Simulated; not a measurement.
Cost and error against full CI for OH2 (multiplicity 1, 24 basis functions): one start relaxed (with any descent from a saddle) and its vibrations computed at each level with the program in cc-pVDZ; correlated levels with the program's default frozen cores. Costs are ratios of processor time on one shared machine, given to one figure, and levels within a factor of 2 count as equal; they include the program's searches for a lower electronic state, finite-difference vibrations and, for the cheapest levels, a share of start-up time; FCI started from a pre-relaxed geometry, so its cost is a lower bound. The cheapest run took about 8 core-seconds; the ratios of the correlated levels grow steeply with the size of the molecule.

End geometry at FCI (restricted):

```xyz
3

O      0.2812     0.0000     0.0000
H     -0.3280     0.0000     0.7506
H     -0.3280     0.0000    -0.7506
```
Charge 0, spin multiplicity 1.

```tsv
level	relative cost	geometry steps	largest bond-length error (Å)	mean absolute wavenumber error, modes matched by rank (cm⁻¹)
HF	1	12	0.020	226
MP2	1	12	0.002	33
r2SCAN	1	11	0.001	31
CCSD(T)	3	12	0.000	5
FCI	600	9	zero by definition	zero by definition
```

FCI costs about 600 times the cheapest level here. Below it, the mean wavenumber error runs from 5 cm⁻¹ (CCSD(T)) to 226 cm⁻¹ (HF).

Full CI is exact within this basis and frozen core, and small bases are far from the limit.

FCI: Full CI is exact only within this basis and frozen core, and gives the lowest state of the symmetry of its starting determinant.
